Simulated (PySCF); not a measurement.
These 3 structures share the formula C3H6O3. Level of theory: PySCF 2.14.0, PBE0-D3(BJ)/def2-SVP geometry optimisation, gas phase. One conformer each; no zero-point energy, no entropy. No frequencies were run at this level. Point groups hold within 0.08 Å.

Question: Order them by energy at this level, lowest first, and give relative energies in kcal/mol.
A. `[CH2:1]1[O:2][CH2:3][O:4][CH2:5][O:6]1` with O6–C1–O2–C3 -57°, C1–O2–C3–O4 57°, O2–C3–O4–C5 -57°, C3–O4–C5–O6 57°
B. `[CH3:1][O:2][CH2:3][C:4](=[O:5])[OH:6]` with C1–O2–C3–C4 -75°, O2–C3–C4–O5 4°, C3–C4–O6–H 180°
C. `[CH3:1][O:2][C:3](=[O:4])[O:5][CH3:6]` with C1–O2–C3–O4 0°, O2–C3–O5–C6 180°

Answer: C (0.0), B (7.2), A (23.8).

As drawn, the lowest has a C=O bond and a C(=O)–O unit, which the highest lacks.

| SMILES | E (Eh) | E rel (kcal/mol) | dipole (D) | point group | A, B, C (MHz) |
| --- | --- | --- | --- | --- | --- |
| COC(=O)OC | -342.98361 | 0.0 | 0.32 | – | 10549, 2386, 1996 |
| COCC(=O)O | -342.97221 | 7.2 | 1.99 | C1 | 7828, 2397, 2027 |
| C1OCOCO1 | -342.94575 | 23.8 | 1.91 | C3v | 5362, 5360, 2978 |

Question: How do the relative energies change in single points at PBE0/pcSseg-1 (no added dispersion term) on the same geometries?

Answer: 
```json
{"SMILES": "COC(=O)OC", "PBE0-D3(BJ)/def2-SVP (kcal/mol)": "0.0", "PBE0/pcSseg-1 (kcal/mol)": "0.0", "shift": "0.0"}
{"SMILES": "COCC(=O)O", "PBE0-D3(BJ)/def2-SVP (kcal/mol)": "7.2", "PBE0/pcSseg-1 (kcal/mol)": "7.4", "shift": "+0.2"}
{"SMILES": "C1OCOCO1", "PBE0-D3(BJ)/def2-SVP (kcal/mol)": "23.8", "PBE0/pcSseg-1 (kcal/mol)": "24.7", "shift": "+0.9"}
```

Each column counts from its own lowest isomer. The order is unchanged; the largest shift is 0.9 kcal/mol.

Wall time of the runs with 12 atoms in the input: PBE0/pcSseg-1 NMR shielding (3 runs), 9.4 to 18 s each; PBE0-D3(BJ)/def2-SVP geometry optimisation (3 runs), 17 to 42 s each. They ran on one thread of Intel Xeon Platinum 8488C (where recorded). This isn't a like-for-like benchmark. Some hosts were shared with other jobs, which can slow a run.
